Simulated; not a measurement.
# Molecular dynamics of CH$_{2}$FN

Input:

```yaml
crystal:
  periodic: [false, false, false]
  atoms:
    - { symbol: F, position_ang: [0.088251, -0.107357, -2.549279] }
    - { symbol: H, position_ang: [0.061321, -0.064263, -1.613761] }
    - { symbol: C, position_ang: [-0.050989, 0.058231, 1.414925] }
    - { symbol: "N", position_ang: [-0.003794, 0.014719, 0.263933] }
    - { symbol: H, position_ang: [-0.09479, 0.09867, 2.484082] }
basis:
  gaussian: { orbitals: "6-31G*" }
hamiltonian:
  xc: r2scanh
  dispersion: d4
md:
  timestep: 0.5
  n_steps: 100
  ensemble: nve_milne
  temperature: 100.0
  initial_velocities: maxwell_boltzmann
  seed: 50941
  masses: [{ species: H, mass: 10.0 }]
```

Run as:

```bash
$ dft run input.yaml --threads 1 --pin off --max-ram 2048MiB --backend cpu --events-out ev --progress --plain --runs-dir out
```

It starts from a relaxed structure.

Output, in part (one step line in 2, the closing report, with atoms numbered from 0):

```
md step     0: t =     0.00 fs  T =   100.0 K  F+E_penalty+E_count = -5271.98917365 eV  E_kin = 0.038778 eV  conserved = -5271.95039565 eV  (22 SCF iters)
md step     2: t =     1.00 fs  T =    96.5 K  F+E_penalty+E_count = -5271.98780890 eV  E_kin = 0.037413 eV  conserved = -5271.95039573 eV  (22 SCF iters)
md step     4: t =     2.00 fs  T =    87.8 K  F+E_penalty+E_count = -5271.98443982 eV  E_kin = 0.034044 eV  conserved = -5271.95039606 eV  (20 SCF iters)
md step     6: t =     3.00 fs  T =    78.1 K  F+E_penalty+E_count = -5271.98067241 eV  E_kin = 0.030276 eV  conserved = -5271.95039671 eV  (21 SCF iters)
md step     8: t =     4.00 fs  T =    71.1 K  F+E_penalty+E_count = -5271.97795445 eV  E_kin = 0.027558 eV  conserved = -5271.95039632 eV  (17 SCF iters)
md step    10: t =     5.00 fs  T =    68.1 K  F+E_penalty+E_count = -5271.97679428 eV  E_kin = 0.026398 eV  conserved = -5271.95039651 eV  (20 SCF iters)
md step    12: t =     6.00 fs  T =    68.0 K  F+E_penalty+E_count = -5271.97677222 eV  E_kin = 0.026377 eV  conserved = -5271.95039563 eV  (20 SCF iters)
md step    14: t =     7.00 fs  T =    69.1 K  F+E_penalty+E_count = -5271.97720503 eV  E_kin = 0.026808 eV  conserved = -5271.95039668 eV  (20 SCF iters)
md step    16: t =     8.00 fs  T =    70.7 K  F+E_penalty+E_count = -5271.97780941 eV  E_kin = 0.027413 eV  conserved = -5271.95039656 eV  (21 SCF iters)
md step    18: t =     9.00 fs  T =    73.3 K  F+E_penalty+E_count = -5271.97881860 eV  E_kin = 0.028423 eV  conserved = -5271.95039578 eV  (20 SCF iters)
md step    20: t =    10.00 fs  T =    77.7 K  F+E_penalty+E_count = -5271.98053254 eV  E_kin = 0.030136 eV  conserved = -5271.95039660 eV  (21 SCF iters)
md step    22: t =    11.00 fs  T =    83.4 K  F+E_penalty+E_count = -5271.98274150 eV  E_kin = 0.032345 eV  conserved = -5271.95039627 eV  (20 SCF iters)
md step    24: t =    12.00 fs  T =    88.1 K  F+E_penalty+E_count = -5271.98454808 eV  E_kin = 0.034152 eV  conserved = -5271.95039657 eV  (20 SCF iters)
md step    26: t =    13.00 fs  T =    88.7 K  F+E_penalty+E_count = -5271.98480511 eV  E_kin = 0.034409 eV  conserved = -5271.95039607 eV  (20 SCF iters)
md step    28: t =    14.00 fs  T =    83.9 K  F+E_penalty+E_count = -5271.98292756 eV  E_kin = 0.032532 eV  conserved = -5271.95039593 eV  (20 SCF iters)
md step    30: t =    15.00 fs  T =    75.0 K  F+E_penalty+E_count = -5271.97948692 eV  E_kin = 0.029091 eV  conserved = -5271.95039625 eV  (20 SCF iters)
md step    32: t =    16.00 fs  T =    66.2 K  F+E_penalty+E_count = -5271.97604782 eV  E_kin = 0.025652 eV  conserved = -5271.95039578 eV  (20 SCF iters)
md step    34: t =    17.00 fs  T =    61.4 K  F+E_penalty+E_count = -5271.97422305 eV  E_kin = 0.023827 eV  conserved = -5271.95039602 eV  (17 SCF iters)
md step    36: t =    18.00 fs  T =    62.4 K  F+E_penalty+E_count = -5271.97460655 eV  E_kin = 0.024211 eV  conserved = -5271.95039573 eV  (17 SCF iters)
md step    38: t =    19.00 fs  T =    67.1 K  F+E_penalty+E_count = -5271.97642844 eV  E_kin = 0.026032 eV  conserved = -5271.95039607 eV  (20 SCF iters)
md step    40: t =    20.00 fs  T =    71.7 K  F+E_penalty+E_count = -5271.97821719 eV  E_kin = 0.027821 eV  conserved = -5271.95039620 eV  (20 SCF iters)
md step    42: t =    21.00 fs  T =    73.5 K  F+E_penalty+E_count = -5271.97889609 eV  E_kin = 0.028501 eV  conserved = -5271.95039539 eV  (20 SCF iters)
md step    44: t =    22.00 fs  T =    72.3 K  F+E_penalty+E_count = -5271.97841983 eV  E_kin = 0.028024 eV  conserved = -5271.95039598 eV  (20 SCF iters)
md step    46: t =    23.00 fs  T =    69.9 K  F+E_penalty+E_count = -5271.97752060 eV  E_kin = 0.027125 eV  conserved = -5271.95039595 eV  (21 SCF iters)
md step    48: t =    24.00 fs  T =    68.4 K  F+E_penalty+E_count = -5271.97690601 eV  E_kin = 0.026510 eV  conserved = -5271.95039638 eV  (20 SCF iters)
md step    50: t =    25.00 fs  T =    67.7 K  F+E_penalty+E_count = -5271.97663641 eV  E_kin = 0.026241 eV  conserved = -5271.95039571 eV  (20 SCF iters)
md step    52: t =    26.00 fs  T =    66.5 K  F+E_penalty+E_count = -5271.97618403 eV  E_kin = 0.025789 eV  conserved = -5271.95039530 eV  (21 SCF iters)
md step    54: t =    27.00 fs  T =    63.6 K  F+E_penalty+E_count = -5271.97507786 eV  E_kin = 0.024681 eV  conserved = -5271.95039670 eV  (20 SCF iters)
md step    56: t =    28.00 fs  T =    59.7 K  F+E_penalty+E_count = -5271.97353307 eV  E_kin = 0.023137 eV  conserved = -5271.95039568 eV  (20 SCF iters)
md step    58: t =    29.00 fs  T =    56.9 K  F+E_penalty+E_count = -5271.97246246 eV  E_kin = 0.022067 eV  conserved = -5271.95039571 eV  (20 SCF iters)
md step    60: t =    30.00 fs  T =    57.7 K  F+E_penalty+E_count = -5271.97278267 eV  E_kin = 0.022387 eV  conserved = -5271.95039609 eV  (22 SCF iters)
md step    62: t =    31.00 fs  T =    62.4 K  F+E_penalty+E_count = -5271.97457890 eV  E_kin = 0.024183 eV  conserved = -5271.95039604 eV  (20 SCF iters)
md step    64: t =    32.00 fs  T =    68.3 K  F+E_penalty+E_count = -5271.97686924 eV  E_kin = 0.026473 eV  conserved = -5271.95039638 eV  (20 SCF iters)
md step    66: t =    33.00 fs  T =    71.7 K  F+E_penalty+E_count = -5271.97820492 eV  E_kin = 0.027810 eV  conserved = -5271.95039508 eV  (20 SCF iters)
md step    68: t =    34.00 fs  T =    70.3 K  F+E_penalty+E_count = -5271.97763815 eV  E_kin = 0.027242 eV  conserved = -5271.95039605 eV  (23 SCF iters)
md step    70: t =    35.00 fs  T =    64.3 K  F+E_penalty+E_count = -5271.97531572 eV  E_kin = 0.024919 eV  conserved = -5271.95039637 eV  (20 SCF iters)
md step    72: t =    36.00 fs  T =    56.5 K  F+E_penalty+E_count = -5271.97231720 eV  E_kin = 0.021922 eV  conserved = -5271.95039558 eV  (20 SCF iters)
md step    74: t =    37.00 fs  T =    50.4 K  F+E_penalty+E_count = -5271.96993563 eV  E_kin = 0.019539 eV  conserved = -5271.95039613 eV  (20 SCF iters)
md step    76: t =    38.00 fs  T =    47.8 K  F+E_penalty+E_count = -5271.96893244 eV  E_kin = 0.018537 eV  conserved = -5271.95039571 eV  (20 SCF iters)
md step    78: t =    39.00 fs  T =    48.6 K  F+E_penalty+E_count = -5271.96924486 eV  E_kin = 0.018848 eV  conserved = -5271.95039650 eV  (20 SCF iters)
md step    80: t =    40.00 fs  T =    51.3 K  F+E_penalty+E_count = -5271.97027004 eV  E_kin = 0.019874 eV  conserved = -5271.95039590 eV  (20 SCF iters)
md step    82: t =    41.00 fs  T =    54.3 K  F+E_penalty+E_count = -5271.97145395 eV  E_kin = 0.021059 eV  conserved = -5271.95039532 eV  (20 SCF iters)
md step    84: t =    42.00 fs  T =    57.5 K  F+E_penalty+E_count = -5271.97268960 eV  E_kin = 0.022293 eV  conserved = -5271.95039662 eV  (20 SCF iters)
md step    86: t =    43.00 fs  T =    61.3 K  F+E_penalty+E_count = -5271.97417264 eV  E_kin = 0.023777 eV  conserved = -5271.95039592 eV  (21 SCF iters)
md step    88: t =    44.00 fs  T =    65.6 K  F+E_penalty+E_count = -5271.97585379 eV  E_kin = 0.025458 eV  conserved = -5271.95039605 eV  (20 SCF iters)
md step    90: t =    45.00 fs  T =    68.7 K  F+E_penalty+E_count = -5271.97705501 eV  E_kin = 0.026659 eV  conserved = -5271.95039588 eV  (20 SCF iters)
md step    92: t =    46.00 fs  T =    67.9 K  F+E_penalty+E_count = -5271.97674218 eV  E_kin = 0.026346 eV  conserved = -5271.95039575 eV  (20 SCF iters)
md step    94: t =    47.00 fs  T =    61.7 K  F+E_penalty+E_count = -5271.97433279 eV  E_kin = 0.023936 eV  conserved = -5271.95039639 eV  (20 SCF iters)
md step    96: t =    48.00 fs  T =    51.5 K  F+E_penalty+E_count = -5271.97035545 eV  E_kin = 0.019960 eV  conserved = -5271.95039569 eV  (20 SCF iters)
md step    98: t =    49.00 fs  T =    41.1 K  F+E_penalty+E_count = -5271.96634851 eV  E_kin = 0.015952 eV  conserved = -5271.95039601 eV  (21 SCF iters)
md step   100: t =    50.00 fs  T =    35.1 K  F+E_penalty+E_count = -5271.96399988 eV  E_kin = 0.013604 eV  conserved = -5271.95039612 eV  (23 SCF iters)
Total energy: -5271.96400332 eV, -193.7411036564 hartree
Atom 0 at     0.034738    -0.157442    -2.489799 Å, force     0.015388     0.159739     0.749085 eV/Å
Atom 1 at     0.073818     0.014516    -1.551112 Å, force     0.004183    -0.179377    -0.888662 eV/Å
Atom 2 at    -0.043765     0.042939     1.369991 Å, force     0.160074     0.118573    -1.047886 eV/Å
Atom 3 at     0.131909     0.078985     0.229281 Å, force    -0.078934    -0.039947     0.445995 eV/Å
Atom 4 at    -0.204377     0.043393     2.410939 Å, force    -0.100711    -0.058989     0.741467 eV/Å
Dipole moment:    -0.080959     0.068793     1.233461 e Å
```

All steps were run. The conserved energy stayed within 0.0008 meV per atom of its start (net change 0 meV per atom), so the integration is sound. A run of 0.05 ps of so small a system gives no equilibrium averages.

The same pairs are bonded in the first frame and the last. Pairs count as bonded within 1.25 times the sum of covalent radii (0.12 Å more for H–H).

Last frame:

```xyz
5
Properties=species:S:1:pos:R:3
F 0.035 -0.157 -2.490
H 0.074 0.015 -1.551
C -0.044 0.043 1.370
N 0.132 0.079 0.229
H -0.204 0.043 2.411
```

Time of the run: 120 s on 1 thread of Arm Neoverse V2 (shared host), peak memory 0.1 GiB.
